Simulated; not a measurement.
Input:

Input:
```yaml
crystal:
  periodic: [false, false, false]
  atoms:
    - {symbol: O, position_ang: [-0.00243054, 0.00011527, 0.11558805]}
    - {symbol: H, position_ang: [0.00282272, 0.82504889, -0.46332048]}
    - {symbol: H, position_ang: [0.01662162, -0.82597103, -0.46138388]}
basis:
  gaussian:
    orbitals: def2-TZVPP
total_charge: 1
magnetization: {spin_polarized: true, initial_magnetization: 1}
correlation: {method: ccsd_t, electrons: outside_noble_gas}
```

Task: What final total energy does it print?

Result: -75.87891 Eh (CCSD(T)/def2-TZVPP). The basis has 59 functions.
